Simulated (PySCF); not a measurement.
A series of substituents X on one scaffold: vinyl-X. Isolated molecules, 0 K electronic values unless said otherwise. One relaxed conformer stands for each flexible species; it need not be the lowest. Strings in code marks are SMILES. In the def2 sets, heavy atoms carry core potentials. All members: neutral, multiplicity 1. Level: TPSSh-D3(BJ)/def2-TZVP // B3LYP-D3(BJ)/def2-TZVP (PySCF), beside PBE-D3(BJ)/def2-TZVP // B3LYP-D3(BJ)/def2-TZVP (PySCF) at the same geometries.  Orbital energies are measured against the vacuum level.

```csv
species,"HOMO, PBE (eV)","HOMO, TPSSh-D3(BJ) (eV)"
`BC=C` (H–B–C–C torsion 180°),-7.47,-7.83
`C=C`,-6.76,withheld
`C=CF`,-6.51,-7.03
`C=CCl`,-6.42,-6.92
`C=CBr`,-6.32,-6.82
`C#CC=C`,-6.16,-6.55
`C=CC(C)=O` (C–C–C–O torsion 0°),-5.71,-6.42
```

### Question
Fit y = a + b·x, y being the HOMO at the first level, to the 6 complete rows by least squares, with x = the PBE value in eV. Give a, b and the rms residual, and predict the withheld value.

### Answer
Means of the 6 rows: x̄ = -6.4317, ȳ = -6.9283 eV. Σ(x − x̄)² = 1.6915 and Σ(x − x̄)(y − ȳ) = 1.426, so b = 0.843 and a = ȳ − b·x̄ = -1.506 eV. The rms residual is 0.076 eV. At x = -6.76 the line gives -7.20 eV. The run for `C=C` gave -7.20 eV, so the line is off by 0.00 eV, within twice the rms residual.

Codes: PySCF.
